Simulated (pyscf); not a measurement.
**Concerted fragmentation: •O–SiH(OH)–OH (SMILES [O][SiH](O)O) + H₂ (SMILES [H][H]) → O=SiH–OH (SMILES O=[SiH]O) + H₂O (SMILES O) + H• (SMILES [H])**

Gas phase, doublet surface, charge 0. Bonds broken: Si2–O8, H5–H9. Bonds formed: O8–H9. Structures and frequencies: ωB97X-D3(BJ)/def2-SVP in PySCF.

Transition state (Å):

```xyz
9

O     -0.5754     1.0610    -0.5958
Si     0.6410     0.7335     0.3357
O      0.6248     1.0644     1.9539
H     -0.6139    -1.0972    -0.1966
H      0.4737    -2.8045     1.4851
H      2.0609     0.7964    -0.0524
H     -0.2379     1.2852     2.3237
O      0.2837    -1.0884     0.1951
H      0.4166    -1.9765     0.9018
```

One imaginary mode, 2570i cm⁻¹; descent along it reached the two sides named, in the forms told below.

| bond | change | reactant side (Å) | saddle | product side |
|---|---|---|---|---|
| Si2–O8 | breaks | 1.655 | 1.862 | 1.997 |
| H5–H9 | breaks | 0.761 | 1.014 | 2.7 |
| O8–H9 | forms | 2.529 | 1.143 | 0.971 |

Electronic energies relative to the separated reactants (eV):

```tsv
level	barrier	reaction energy	reverse barrier
ωB97X-D3(BJ)/def2-TZVP	1.97	+2.29	-0.33
PBE/def2-TZVP	0.99	+1.90	-0.91
r²SCAN/def2-TZVP	1.32	+2.32	-1.00
B3LYP-D3(BJ)/def2-TZVP	1.49	+2.28	-0.79
PBE0-D3(BJ)/def2-TZVP	1.52	+2.20	-0.68
M06-2X/def2-TZVP	1.93	+2.35	-0.42
ωB97M-D3(BJ)/def2-TZVP	1.89	+2.20	-0.31
HF/def2-TZVP	3.32	+2.88	0.43
```

With ωB97M-D3(BJ)/def2-TZVP energies and thermal terms (ideal gas, 1 atm, RRHO with modes under 100 cm⁻¹ raised to 100, one conformer, R ln 2 for chiral ones without a mode under 150 cm⁻¹), in eV:

| T (K) | ΔH‡ | ΔG‡ | ΔH | ΔG |
|---|---|---|---|---|
| 298 | 1.82 | 2.18 | +2.18 | +1.79 |
| 600 | 1.80 | 2.55 | +2.15 | +1.41 |
| 900 | 1.81 | 2.93 | +2.12 | +1.04 |
| 1200 | 1.82 | 3.30 | +2.09 | +0.69 |

On the product side the descent ends in an adduct with a O–Si contact, 0.92 eV under the separated species and 0.59 eV under the saddle at ωB97X-D3(BJ)/def2-TZVP. At every level in the table but HF the saddle lies under the separated products, which points to a path from their complex (located at ωB97X-D3(BJ) alone), and parting the products costs more than the saddle. What is counted as broken (O–Si) persists as a longer contact in the product adduct; parting that adduct is a step of its own. The same reactants have a lower exit, to O=Si(OH)–OH + H• + H₂ (no saddle counted: cutting one bond, which may have a small barrier of its own, costs +1.21 eV at ωB97M-D3(BJ)/def2-TZVP, against +1.89 eV here). •O–SiH(OH)–OH lies 0.96 eV over its isomer HO–Si•(OH)–OH (electronic energy, ωB97M-D3(BJ)/def2-TZVP). O=SiH–OH lies 0.43 eV over its isomer HO–Si:–OH [singlet] (electronic energy, ωB97M-D3(BJ)/def2-TZVP). This is the saddle that the search found; another between the same sides may lie lower.
